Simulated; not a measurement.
`CC` + `CCO` → `CCOC` + CH₄  (substitution at a C–C bond)

Gas-phase electronic energies from the program, PBE0-D4/def2-TZVP geometries. CBS: MP2 limit from def2 TZ/QZ plus the TZ coupled-cluster correction, frozen cores. This one scheme is used for every species. DFT in def2-TZVPP. Each species was taken in one conformer, which may not be the lowest.

`CC`:

Cartesian coordinates in Å:
```
C -0.333 -0.454 -0.510
C 0.333 0.454 0.510
H 0.099 -1.457 -0.493
H -1.404 -0.554 -0.315
H -0.220 -0.064 -1.524
H -0.099 1.457 0.493
H 1.404 0.554 0.315
H 0.220 0.064 1.524
```

`CCO`:

Z-matrix (Å, degrees):
```
C
C 1 1.513
H 1 1.092 2 110.6
H 1 1.093 2 110.8 3 120.4
H 1 1.095 2 111.1 3 -120.1
O 2 1.413 1 112.9 3 56.8
H 2 1.099 1 110.2 3 -178.8
H 2 1.093 1 110.3 3 -60.9
H 6 0.961 2 108.2 1 58.8
```

`CCOC`:

Z-matrix (Å, degrees):
```
C
C 1 1.507
H 1 1.092 2 110.6
H 1 1.092 2 110.6 3 -119.9
H 1 1.092 2 110.4 3 120.0
O 2 1.405 1 108.9 3 59.9
H 2 1.102 1 110.6 3 -60.9
H 2 1.102 1 110.6 3 -179.2
C 6 1.399 2 112.4 1 180.0
H 9 1.090 6 107.7 2 -180.0
H 9 1.100 6 111.6 2 60.6
H 9 1.100 6 111.6 2 -60.6
```

CH₄:

Z-matrix (Å, degrees):
```
C
H 1 1.090
H 1 1.090 2 109.5
H 1 1.090 2 109.5 3 -120.0
H 1 1.090 2 109.5 3 120.0
```

| level | ΔE (kcal/mol) | difference from CCSD(T)/CBS |
| --- | --- | --- |
| revPBE-D4 | 6.2 | -1.0 |
| r2SCAN-D4 | 6.0 | -1.2 |
| BHLYP-D4 | 5.9 | -1.3 |
| BLYP | 5.6 | -1.6 |
| r2SCAN | 6.1 | -1.1 |
| BHLYP | 6.3 | -0.9 |
| MP2/def2-SVP | 6.3 | -0.9 |
| CCSD(T)/def2-SVP | 5.5 | -1.7 |
| SCS-MP2/def2-QZVPP | 7.0 | -0.2 |
| MP2/CBS(def2) | 7.7 | 0.5 |
| CCSD(T)/CBS | 7.2 | 0 |

Largest T1 diagnostic among the species: 0.010.

At CCSD(T), def2-SVP lies −1.7 kcal/mol from the extrapolated value and def2-TZVPP −0.5 kcal/mol. Leaving LDA and LC-ωPBE aside and taking each functional with its dispersion term where it has one, the values, not all of them listed here, spread over 2.3 kcal/mol, from BLYP-D4 to PBE-QIDH. LDA lies −0.8 kcal/mol from PBE without D4.

CCSD(T)/CBS has its own doubt, a few kJ/mol and more with outer-core shells, so smaller differences from it don't rank the levels.

Wall times of runs on species here (5 to 12 atoms): BLYP-D4/def2-TZVPP single point (4 runs), 0.25 to 3.2 s each; CCSD(T)/def2-SVP single point (4 runs), 0.2 to 9.5 s each; PBE0-D4/def2-TZVPP single point (4 runs), 0.25 to 4.3 s each; PBE0-D4/def2-TZVP relaxation (4 runs), 0.85 to 31 s each; MP2/def2-QZVPP single point (2 runs), 15 to 48 s each; CCSD(T)/def2-QZVPP single point (2 runs), 4.8 s to 4.8 min each. They ran on 2 threads (processor not recorded). The program was a development build.
